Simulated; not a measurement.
Input file:

```yaml
crystal:
  periodic: [false, false, false]
  atoms:
    - {symbol: Ru, position_ang: [0.000000, 0.000000, 0.000000]}
    - {symbol: Ge, position_ang: [0.000000, 0.000000, 2.195000]}
basis:
  gaussian: {orbitals: def2-TZVP}
total_charge: 1
magnetization: {spin_polarized: false, initial_magnetization: 3}
correlation: {method: mp2, frozen_orbitals: {Ru: 20}}
```

```sh
$ dft run in.yaml --threads 1 --pin off --events-out ev --progress --plain --max-ram 2393MiB
```

Question: One thing in this input was set wrong on purpose, beside settings that are merely unusual. What is the gravest fault, and what does the program do?

Answer: Wrong frozen-orbital counts. How the run ends: refused.
```
Error: "frozen_orbitals" has no count for Ge
```

Run time: the MP2/def2-TZVP run behind this (2 atoms in its input) lasted 0.06 s of wall time on one thread of Intel Xeon Platinum 8259CL. The host was shared, so the time is rough. The program was a development build.
